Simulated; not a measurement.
# SiH3 (silyl radical): levels of theory compared

Aim: a comparison of 6 runs (U-r2SCAN0/3-21G, U-wB97M-V/3-21G, UBHLYP/3-21G, USVWN5/6-31G*, UMP2/3-21G, UBCCD(T)/6-31G*) of SiH3 (silyl radical). 

The calculation is run with an electronic-structure code.

53 further runs of the same task are left out: 53 set aside as unsound or not needed.

**1. The structure to begin with**

The species is SiH3 (4 atoms), meant as a doublet with charge 0. As SMILES, `[SiH3]`. The H2–Si1 distance was set to 2.972 Å, away from the relaxed value. At this shape a bond of the SMILES string is far longer than usual.

Bond lengths: Si1–H3 1.486 Å, Si1–H4 1.486 Å. Angles: H3–Si1–H4 111.2°.

**2. A single-point energy at U-r2SCAN0/3-21G (run 1)**

The input, job.yaml:

```yaml
crystal:
  periodic: [false, false, false]
  atoms:
    - {symbol: Si, position_ang: [0.028408, -0.719106, -1.451971]}
    - {symbol: H, position_ang: [0.559150, 0.665300, 1.123900]}
    - {symbol: H, position_ang: [-0.489412, -2.093856, -1.227811]}
    - {symbol: H, position_ang: [-0.894262, 0.071044, -2.307931]}
basis:
  gaussian:
    orbitals: 3-21G.json
magnetization:
  spin_polarized: true
  initial_magnetization: 1
hamiltonian:
  xc: {name: r2SCAN0}
accuracy: high
```

The basis set 3-21G is read from a file made from the Basis Set Exchange's data (not shown).

The run is started by

```console
$ dft run job.yaml --threads 1 --pin off --max-ram 3480MiB --events-out events.jsonl --progress --plain --runs-dir runs
```

Standard output:

```text
Warning: RAYON_NUM_THREADS=1 ignored (pool sized by the plan → 1); use --threads N
Functional definition: r2SCAN0
  name "r2SCAN0"
  parameter a = 0.25
  parameter k0 = 0.174
  parameter k1 = 0.065
  parameter a1 = 4.9479
  exchange = (1 - a)*r2scan_x(k0 = k0, k1 = k1, a1 = a1) + a*exact_x
  correlation = r2scan_c
369 factors; integrals over basis functions are off by at most 4.2e-9 eV
mean field evaluation 1: about -7877.4597 eV, gradient 3.4e0 eV
mean field evaluation 2: about -7877.6872 eV, gradient 3.8e0 eV
mean field evaluation 4: about -7878.1488 eV, gradient 8.6e-1 eV
mean field evaluation 8: about -7878.1879 eV, gradient 2.5e-2 eV
mean field evaluation 16: about -7878.1879 eV, gradient 4.9e-5 eV
mean field evaluation 32: about -7877.7093 eV, gradient 2.6e-1 eV
mean field evaluation 64: about -7877.7307 eV, gradient 7.6e-2 eV
mean field -7878.18793279 eV, -289.5180665025 hartree, gradient 5.2e-8 eV, S^2 1.196548; 3 other end points of the search recorded, 0 dependent functions left out
reference -7878.18793394 eV, -289.5180665448 hartree; 9, 8 occupied and 10, 11 virtual orbitals, 369 factors
Total energy: -7878.18793394 eV, -289.5180665448 hartree
```

Run time: 8.1 s. Hardware: 1 thread of Arm Neoverse V1, shared host; peak memory 0.17 GiB.

**3. A single-point energy at U-wB97M-V/3-21G (run 2)**

The input, input.yaml:

```yaml
crystal:
  periodic: [false, false, false]
  atoms:
    - {symbol: Si, position_ang: [0.028408, -0.719106, -1.451971]}
    - {symbol: H, position_ang: [0.559150, 0.665300, 1.123900]}
    - {symbol: H, position_ang: [-0.489412, -2.093856, -1.227811]}
    - {symbol: H, position_ang: [-0.894262, 0.071044, -2.307931]}
basis:
  gaussian:
    orbitals: 3-21G.json
magnetization:
  spin_polarized: true
  initial_magnetization: 1
hamiltonian:
  xc: {name: wB97M-V}
accuracy: high
```

The basis set 3-21G is read from a file made from the Basis Set Exchange's data (not shown).

The run is started by

```console
$ dft run input.yaml --threads 1 --pin off --max-ram 3480MiB --events-out events.jsonl --progress --plain --runs-dir runs
```

Standard output (excerpt; [...] marks lines left out):

```text
Warning: RAYON_NUM_THREADS=1 ignored (pool sized by the plan → 1); use --threads N
Functional definition: wB97M-V
  name "wB97M-V"
[...]
  gx(w, u) = 1 - cx + cx01*u + cx10*w
  gss(w, u) = css00 + css04*u^4 + css10*w + css20*w^2 + css43*w^4*u^3
  gos(w, u) = cos00 + cos10*w + (cos20 + cos21*u)*w^2 + (cos60 + cos61*u)*w^6
[...]
      + integral(e_c_pw_mod_opposite_spin*gos(b97_w_opposite, b97_u_opposite)) + vv10(b, c)
369 factors; integrals over basis functions are off by at most 4.2e-9 eV
160 factors; integrals over basis functions are off by at most 1.5e-9 eV
[...]
mean field -7878.24936535 eV, -289.5203241074 hartree, gradient 7.5e-8 eV, S^2 0.963960; 2 other end points of the search recorded, 0 dependent functions left out
reference -7878.24936843 eV, -289.5203242204 hartree; 9, 8 occupied and 10, 11 virtual orbitals, 369 factors
Total energy: -7878.24936843 eV, -289.5203242204 hartree
```

Wall time 14 s (1 thread of Arm Neoverse V1, shared host); peak memory 0.36 GiB.

Runs 3 to 5 aren't shown in full; the table further down has their settings and results.

**4. A single-point energy at UBCCD(T)/6-31G(d) (spherical functions) (run 6)**

The input, in.yaml:

```yaml
crystal:
  periodic: [false, false, false]
  atoms:
    - {symbol: Si, position_ang: [0.028408, -0.719106, -1.451971]}
    - {symbol: H, position_ang: [0.559150, 0.665300, 1.123900]}
    - {symbol: H, position_ang: [-0.489412, -2.093856, -1.227811]}
    - {symbol: H, position_ang: [-0.894262, 0.071044, -2.307931]}
basis:
  gaussian:
    orbitals: 6-31G_st_-spherical.json
magnetization:
  spin_polarized: true
  initial_magnetization: 1
correlation:
  method: bccd_t
  frozen_orbitals: {H: 0, Si: 5}
accuracy: high
scf:
  omitted_lower_state_checks: [cluster_reference, increment]
```

The basis set 6-31G* is read from a file made from the Basis Set Exchange's data (not shown).

The run is started by

```console
$ dft run in.yaml --threads 1 --pin off --max-ram 3480MiB --events-out events.jsonl --progress --plain --runs-dir runs
```

Standard output:

```text
Warning: RAYON_NUM_THREADS=1 ignored (pool sized by the plan → 1); use --threads N
[... 14 lines left out ...]
5 core orbitals not correlated: weight in the atoms' cores, before any rotation towards them, 1.000 or more for the frozen orbitals, at most 0.000 for the correlated occupied ones
[... 48 lines left out ...]
Total energy: -7907.21082957 eV, -290.5846382866 hartree
Checks for a lower state left out: cluster_reference, increment
```

It took 0.91 s on 1 thread of Arm Neoverse V1, shared host.

**5. Overview of the runs**

| run | level | frozen core orbitals | energy (Eh) | ⟨S²⟩ | wall time |
| --- | --- | --- | --- | --- | --- |
| 1 | U-r2SCAN0/3-21G | – | -289.518067 | 1.197 | 8.1 s |
| 2 | U-wB97M-V/3-21G | – | -289.520324 | 0.964 | 14 s |
| 3 | UBHLYP/3-21G | – | -289.561248 | 1.105 | 2.1 s |
| 4 | USVWN5/6-31G* (spherical functions) | – | -289.879091 | 0.889 | 0.97 s |
| 5 | UMP2/3-21G | 5 | -289.021071 | 1.273 | 0.18 s |
| 6 | UBCCD(T)/6-31G* (spherical functions) | 5 | -290.584638 | 1.287 | 0.91 s |

**6. What came out**

| quantity | value |
| --- | --- |
| run 6: total energy | -290.58464 Eh |
| run 6: correlation energy (5 core orbitals frozen) | -85.2 mEh |
| run 6: (T) correction | -2.61 mEh |
| run 6: ⟨S²⟩ of the reference determinant | 1.287 |

**Reading.** Totals of different functionals can't be ranked against each other. Spin contamination of the reference: run 6 ⟨S²⟩ = 1.29, run 5 ⟨S²⟩ = 1.27, run 1 ⟨S²⟩ = 1.20, run 3 ⟨S²⟩ = 1.10, run 2 ⟨S²⟩ = 0.96, run 4 ⟨S²⟩ = 0.89. All runs together took 26 s, the longest 14 s.
